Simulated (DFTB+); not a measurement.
# DFTB2 run of C3H6S2 (SMILES CSC(C)=S)

Aim: the vertical ionisation energy of C3H6S2 at DFTB2, from 2 runs. 

Program for the calculation: DFTB+ 25.1.

9 further runs of the same task are left out: 1 that didn't finish, 8 set aside as unsound or not needed.

## (1) The structure to begin with

C3H6S2 has 11 atoms, charge 0, and is taken as a singlet. As SMILES, `CSC(C)=S`. Geometry: relaxed at GFN2-xTB. This is one conformer, not always the lowest.

Bond lengths: C1–S2 1.808 Å, S2–C3 1.739 Å, C3–C4 1.490 Å, C3–S5 1.631 Å, C1–H6 1.087 Å, C1–H7 1.087 Å, C1–H8 1.085 Å, C4–H9 1.088 Å, C4–H10 1.091 Å, C4–H11 1.088 Å. Some angles: C1–S2–C3 101.8°, S2–C3–C4 113.9°, S2–C3–S5 123.2°, C4–C3–S5 122.9°, S2–C1–H6 109.0°, S2–C1–H7 108.9°, S2–C1–H8 106.9°, C3–C4–H9 110.1°, C3–C4–H10 109.2°, C3–C4–H11 111.1°.

## (2) Energy and gradient at DFTB2

input.xyz

```xyz
11

C     -1.934640     0.693400     0.544710
S     -0.961510    -0.338170    -0.576760
C      0.650420    -0.095820     0.028040
C      1.699700    -0.818130    -0.744200
S      0.990900     0.856200     1.307660
H     -1.598790     1.723250     0.459420
H     -1.791930     0.337950     1.561680
H     -2.972010     0.597120     0.242580
H      2.454580    -1.215340    -0.068260
H      2.195840    -0.118310    -1.418560
H      1.267450    -1.622150    -1.336330
```

dftb_in.hsd

```
Geometry = xyzFormat {
  <<< "input.xyz"
}
Hamiltonian = DFTB {
  SCC = Yes
  SlaterKosterFiles = Type2FileNames {
    Prefix = "slakos/"
    Separator = ""
    Suffix = ".spl"
    LowerCaseTypeName = Yes
  }
  MaxAngularMomentum = {
    C = "p"
    S = "d"
    H = "s"
  }
  Charge = 0
  SCCTolerance = 1e-08
  MaxSCCIterations = 300
  Filling = Fermi {
    Temperature [Kelvin] = 300
  }
  SpinPolarisation = Colinear {
    UnpairedElectrons = 0
  }
  SpinConstants = {
    ShellResolvedSpin = No
    C = -0.023
    S = -0.016
    H = -0.072
  }
}
Analysis = {
  PrintForces = Yes
}
Options = {
  WriteResultsTag = Yes
}
ParserOptions = {
  ParserVersion = 14
}
```

Started as:

```console
$ dftb+ > run.log
```

What it wrote:

```text
|  DFTB+ development version (commit: a23bfb2)

Reading input file 'dftb_in.hsd'
Parser version: 14

--------------------------------------------------------------------------------
Reading SK-files:
./slakos/cc.spl
./slakos/cs.spl
./slakos/ch.spl
./slakos/ss.spl
./slakos/sh.spl
./slakos/hh.spl
Done.

Processed input in HSD format written to 'dftb_pin.hsd'

Starting initialization...
--------------------------------------------------------------------------------
OpenMP threads:              1
Chosen random seed:          1651021258
Current stacksize:           unlimited
Mode:                        Static calculation
Self consistent charges:     Yes
SCC-tolerance:                 0.100000E-07
Max. scc iterations:                    300
Shell resolved Hubbard:      No
Spin polarisation:           Yes
Nr. of up electrons:            15.000000
Nr. of down electrons:          15.000000
Periodic boundaries:         No
Electronic solver:           Relatively robust
Mixer:                       Broyden mixer
Mixing parameter:                  0.200000
Nr. of chrg. vec. in memory:            300
Max. SCC-cycles:                        300
Electronic temperature:              0.950045E-03 H      0.258520E-01 eV
Initial charges:             Set automatically (system chrg:   0.000E+00)
Included shells:             C:  s, p
                             S:  s, p, d
                             H:  s
Spin coupling constants:     C   1(s)-1(s):  -0.230000E-01
                             C   1(s)-2(p):  -0.230000E-01
                             C   2(p)-1(s):  -0.230000E-01
                             C   2(p)-2(p):  -0.230000E-01
                             S   1(s)-1(s):  -0.160000E-01
                             S   1(s)-2(p):  -0.160000E-01
                             S   1(s)-3(d):  -0.160000E-01
                             S   2(p)-1(s):  -0.160000E-01
                             S   2(p)-2(p):  -0.160000E-01
                             S   2(p)-3(d):  -0.160000E-01
                             S   3(d)-1(s):  -0.160000E-01
                             S   3(d)-2(p):  -0.160000E-01
                             S   3(d)-3(d):  -0.160000E-01
                             H   1(s)-1(s):  -0.720000E-01
Extra options:
                             Mulliken analysis
                             Force calculation
Force type                   original

--------------------------------------------------------------------------------

***  Geometry step: 0

 iSCC Total electronic   Diff electronic      SCC error
    1   -0.12409717E+02    0.00000000E+00    0.47183549E+00
    2   -0.12223837E+02   -0.12409717E+02    0.69637934E+00
    3   -0.12430519E+02    0.18587969E+00    0.13110317E+00
    4   -0.12436101E+02   -0.20668228E+00    0.22894677E-01
    5   -0.12436339E+02   -0.55816268E-02    0.94500782E-02
    6   -0.12436383E+02   -0.23858416E-03    0.44973128E-02
    7   -0.12436391E+02   -0.44031711E-04    0.91919967E-03
    8   -0.12436391E+02   -0.78789596E-05    0.18561344E-02
    9   -0.12436392E+02    0.57366096E-06    0.63775679E-03
   10   -0.12436392E+02   -0.80667002E-06    0.44816758E-04
   11   -0.12436392E+02   -0.88417107E-07    0.54791809E-04
   12   -0.12436392E+02    0.66681061E-09    0.47657811E-06
   13   -0.12436392E+02   -0.77562490E-09    0.10450414E-06
   14   -0.12436392E+02   -0.55067062E-13    0.19962786E-07
   15   -0.12436392E+02   -0.35527137E-14    0.38698906E-08

Total Energy:                      -12.2687897655 H         -333.8508 eV
Extrapolated to 0K:                -12.2687897655 H         -333.8508 eV
Total Mermin free energy:          -12.2687897655 H         -333.8508 eV
Force related energy:              -12.2687897655 H         -333.8508 eV

--------------------------------------------------------------------------------
--------------------------------------------------------------------------------
SCC                                    +       0.02 ( 87.3%)       0.03 ( 93.3%)
--------------------------------------------------------------------------------
Missing                                +       0.00 ( 12.7%)       0.00 (  6.7%)
Total                                  =       0.02 (100.0%)       0.03 (100.0%)
--------------------------------------------------------------------------------
```

detailed.out:

```text
Fermi distribution function

Calculation with static geometry

********************************************************************************
 iSCC Total electronic   Diff electronic      SCC error
   15   -0.12436392E+02   -0.35527137E-14    0.38698906E-08
********************************************************************************

 Total charge:    -0.00000000

 Atomic gross charges (e)
 Atom           Charge
    1      -0.14030828
    2      -0.06945451
    3       0.17386805
    4      -0.19012308
    5      -0.27984445
    6       0.09044142
    7       0.09106627
    8       0.07746014
    9       0.08644379
   10       0.08704145
   11       0.07340921

Nr. of electrons (up):     15.00000000
Atom populations (up)
 Atom       Population
    1       2.07015414
    2       3.03472726
    3       1.91306597
    4       2.09506154
    5       3.13992222
    6       0.45477929
    7       0.45446687
    8       0.46126993
    9       0.45677810
   10       0.45647928
   11       0.46329539

l-shell populations (up)
 Atom Sh.   l       Population
    1   1   0       0.64109525
    1   2   1       1.42905889
    2   1   0       0.89557808
    2   2   1       2.07097274
    2   3   2       0.06817644
    3   1   0       0.62672367
    3   2   1       1.28634230
    4   1   0       0.62838933
    4   2   1       1.46667221
    5   1   0       0.91915957
    5   2   1       2.19262477
    5   3   2       0.02813789
    6   1   0       0.45477929
    7   1   0       0.45446687
    8   1   0       0.46126993
    9   1   0       0.45677810
   10   1   0       0.45647928
   11   1   0       0.46329539

Orbital populations (up)
 Atom Sh.   l   m       Population  Label
    1   1   0   0       0.64109525  s
    1   2   1  -1       0.47698644  p_y
    1   2   1   0       0.47260669  p_z
    1   2   1   1       0.47946577  p_x
    2   1   0   0       0.89557808  s
    2   2   1  -1       0.78958985  p_y
    2   2   1   0       0.75000706  p_z
    2   2   1   1       0.53137583  p_x
    2   3   2  -2       0.02114282  d_xy
    2   3   2  -1       0.00309059  d_yz
    2   3   2   0       0.01631496  d_z2
    2   3   2   1       0.01495160  d_xz
    2   3   2   2       0.01267647  d_x2-y2
    3   1   0   0       0.62672367  s
    3   2   1  -1       0.42878508  p_y
    3   2   1   0       0.43119050  p_z
    3   2   1   1       0.42636672  p_x
    4   1   0   0       0.62838933  s
    4   2   1  -1       0.48862213  p_y
    4   2   1   0       0.49068977  p_z
    4   2   1   1       0.48736031  p_x
    5   1   0   0       0.91915957  s
    5   2   1  -1       0.64817160  p_y
    5   2   1   0       0.60696541  p_z
    5   2   1   1       0.93748776  p_x
    5   3   2  -2       0.00525234  d_xy
    5   3   2  -1      -0.00166597  d_yz
    5   3   2   0       0.01155803  d_z2
    5   3   2   1       0.00658098  d_xz
    5   3   2   2       0.00641249  d_x2-y2
    6   1   0   0       0.45477929  s
    7   1   0   0       0.45446687  s
    8   1   0   0       0.46126993  s
    9   1   0   0       0.45677810  s
   10   1   0   0       0.45647928  s
   11   1   0   0       0.46329539  s

Nr. of electrons (down):     15.00000000
Atom populations (down)
 Atom       Population
    1       2.07015414
    2       3.03472726
    3       1.91306597
    4       2.09506154
    5       3.13992222
    6       0.45477929
    7       0.45446687
    8       0.46126993
    9       0.45677810
   10       0.45647928
   11       0.46329539

l-shell populations (down)
 Atom Sh.   l       Population
    1   1   0       0.64109525
    1   2   1       1.42905889
    2   1   0       0.89557808
    2   2   1       2.07097274
    2   3   2       0.06817644
    3   1   0       0.62672367
    3   2   1       1.28634230
    4   1   0       0.62838933
    4   2   1       1.46667221
    5   1   0       0.91915957
    5   2   1       2.19262477
    5   3   2       0.02813789
    6   1   0       0.45477929
    7   1   0       0.45446687
    8   1   0       0.46126993
    9   1   0       0.45677810
   10   1   0       0.45647928
   11   1   0       0.46329539

Orbital populations (down)
 Atom Sh.   l   m       Population  Label
    1   1   0   0       0.64109525  s
    1   2   1  -1       0.47698644  p_y
    1   2   1   0       0.47260669  p_z
    1   2   1   1       0.47946577  p_x
    2   1   0   0       0.89557808  s
    2   2   1  -1       0.78958985  p_y
    2   2   1   0       0.75000706  p_z
    2   2   1   1       0.53137583  p_x
    2   3   2  -2       0.02114282  d_xy
    2   3   2  -1       0.00309059  d_yz
    2   3   2   0       0.01631496  d_z2
    2   3   2   1       0.01495160  d_xz
    2   3   2   2       0.01267647  d_x2-y2
    3   1   0   0       0.62672367  s
    3   2   1  -1       0.42878508  p_y
    3   2   1   0       0.43119050  p_z
    3   2   1   1       0.42636672  p_x
    4   1   0   0       0.62838933  s
    4   2   1  -1       0.48862213  p_y
    4   2   1   0       0.49068977  p_z
    4   2   1   1       0.48736031  p_x
    5   1   0   0       0.91915957  s
    5   2   1  -1       0.64817160  p_y
    5   2   1   0       0.60696541  p_z
    5   2   1   1       0.93748776  p_x
    5   3   2  -2       0.00525234  d_xy
    5   3   2  -1      -0.00166597  d_yz
    5   3   2   0       0.01155803  d_z2
    5   3   2   1       0.00658098  d_xz
    5   3   2   2       0.00641249  d_x2-y2
    6   1   0   0       0.45477929  s
    7   1   0   0       0.45446687  s
    8   1   0   0       0.46126993  s
    9   1   0   0       0.45677810  s
   10   1   0   0       0.45647928  s
   11   1   0   0       0.46329539  s

Spin  up
Fermi level:                        -0.1615622071 H           -4.3963 eV
Band energy:                        -6.0973635829 H         -165.9177 eV
TS:                                  0.0000000000 H            0.0000 eV
Band free energy (E-TS):            -6.0973635829 H         -165.9177 eV
Extrapolated E(0K):                 -6.0973635829 H         -165.9177 eV
Input / Output electrons (up):     15.0000000000     15.0000000000

Spin  down
Fermi level:                        -0.1615622071 H           -4.3963 eV
Band energy:                        -6.0973635829 H         -165.9177 eV
TS:                                  0.0000000000 H            0.0000 eV
Band free energy (E-TS):            -6.0973635829 H         -165.9177 eV
Extrapolated E(0K):                 -6.0973635829 H         -165.9177 eV
Input / Output electrons (down):     15.0000000000     15.0000000000

Energy H0:                         -12.4452069672 H         -338.6513 eV
Energy SCC:                          0.0088153748 H            0.2399 eV
Energy SPIN:                         0.0000000000 H            0.0000 eV
Total Electronic energy:           -12.4363915924 H         -338.4114 eV
Repulsive energy:                    0.1676018269 H            4.5607 eV
Total energy:                      -12.2687897655 H         -333.8508 eV
Extrapolated to 0:                 -12.2687897655 H         -333.8508 eV
Total Mermin free energy:          -12.2687897655 H         -333.8508 eV
Force related energy:              -12.2687897655 H         -333.8508 eV

Non-constrained calculation

SCC converged

Total Forces
    1      0.003285162806     -0.008389080625     -0.009898897538
    2     -0.001254561986     -0.001426873168     -0.002202483314
    3     -0.000327599179     -0.005266107762     -0.006887356380
    4     -0.002264766761      0.003437110266      0.003468402936
    5      0.004384906577      0.007125830381      0.010052600846
    6     -0.001222825297      0.008222587558      0.001851424218
    7     -0.002340005673      0.000334948726      0.008218925137
    8     -0.007975709018      0.002674003134      0.001893918026
    9      0.004568459835     -0.003679512510      0.001733502188
   10      0.003080712298      0.002311296142     -0.004470834939
   11      0.000066226399     -0.005344202142     -0.003759201179

Maximal derivative component:        0.100526E-01 au

Dipole moment:   -0.36051115   -0.33273350   -0.53075057 au
Dipole moment:   -0.91632801   -0.84572426   -1.34903350 Debye
```

It took 0.08 s on 1 thread of Intel Xeon Platinum 8488C (Sapphire Rapids), shared host.

[end of part 1 of 2]
